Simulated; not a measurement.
Born–Oppenheimer molecular dynamics of CH₆Si (8 atoms, charge 0, multiplicity 1). It starts at the highest image of a converged band. Of that band: Neighbouring images differ by up to 1.4 eV, so the band resolves the path poorly. A vibrational analysis at the climbing image gives one clearly imaginary mode, 1111i cm⁻¹: a first-order saddle point.

These are results of an electronic-structure code, RKS PBE-D4/def2-SVP, not measurements.

* ensemble: NVE (velocity Verlet)
* time step: 0.5 fs
* steps asked: 200
* starting velocities drawn for: 100 K
* seed: 3381

First frame:

```xyz
8
Properties=species:S:1:pos:R:3
Si 0.270 0.011 -0.487
C 1.005 -0.002 1.689
H 0.064 -0.329 2.161
H 1.819 -0.700 1.964
H 1.263 1.034 1.970
H 1.599 -0.042 0.270
H -0.536 1.230 -0.113
H -0.581 -1.201 -0.192
```

Problem. How far do the bonds stretch over the last three quarters of this one trajectory? (Pairs bonded in most of those frames.)

Solution. 
```
  bond  mean (Å)  spread (Å)  shortest  longest
Si1–H7     1.549       0.010      1.53     1.56
Si1–H8     1.549       0.009      1.54     1.56
 C2–H3     1.109       0.021      1.06     1.16
 C2–H4     1.108       0.020      1.06     1.16
 C2–H5     1.108       0.024      1.07     1.15
 C2–H6     1.144       0.096      1.00     1.33
```

Mean temperature of the second half: 488 K. The conserved energy stayed within 0.49 meV per atom of its start (net change -0.083 meV per atom), so the integration is sound. The kinetic energy rose, since the run started high on the potential surface and went downhill. It ends in pieces (CH4 + H2Si), so much of that is their flight and rotation, not heat. A run of 0.1 ps of so small a system gives no equilibrium averages. The orbitals stay closed-shell, which can raise the energy where a bond breaks towards radicals; this wasn't checked here.

Time of the run: 4 min on 1 thread of Arm Neoverse V1, with other jobs on the host, peak memory 0.099 GiB.
